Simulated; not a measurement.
Two isomers of C3H8OS: A = `COCCS`, B = `CCC(O)S`.

Program: an electronic-structure code. Geometries: PBE0-D4/def2-TZVP. ΔE: electronic, gas phase. CCSD(T)/CBS adds triple-zeta CCSD(T) − MP2 to the extrapolated MP2 energy (def2 sets, frozen cores). DFT in def2-TZVPP. B3LYP here is the variant with VWN-RPA as its local correlation; programs differ in this. Each species was taken in one conformer, which may not be the lowest.

Which isomer does CCSD(T)/CBS put lower? Give the gap. (An estimate is asked.)

The calculation gave: B, by 51.9 kJ/mol.

Give E(B) − E(A) in kJ/mol with ωB97M-V, CCSD/def2-TZVPP, CCSD(T)/def2-TZVPP, MP2/def2-TZVPP, B3LYP, PBE-D4, HF/def2-TZVPP. (Best estimate.)

The calculation gave: ωB97M-V -48.6, CCSD/def2-TZVPP -46.9, CCSD(T)/def2-TZVPP -48.7, MP2/def2-TZVPP -53.4, B3LYP -41.5, PBE-D4 -49.1, HF/def2-TZVPP -34.5. None reverses the order clearly.

Largest T1 diagnostic: 0.010.

In def2-TZVPP, CCSD(T) changes the Hartree–Fock value by −14.2 kJ/mol (the triples alone add −1.8 kJ/mol) and MP2 changes it by −18.9 kJ/mol.

Wall times of runs on species here (13 atoms): PBE-D4/def2-TZVPP single point (2 runs), 2 to 2.8 s each; CCSD(T)/def2-TZVPP single point (2 runs), 67 s to 3.5 min each. They ran on 4 threads of Arm Neoverse V2 or Intel Xeon 6975P-C. The hosts were shared with other jobs. The program was a development build.
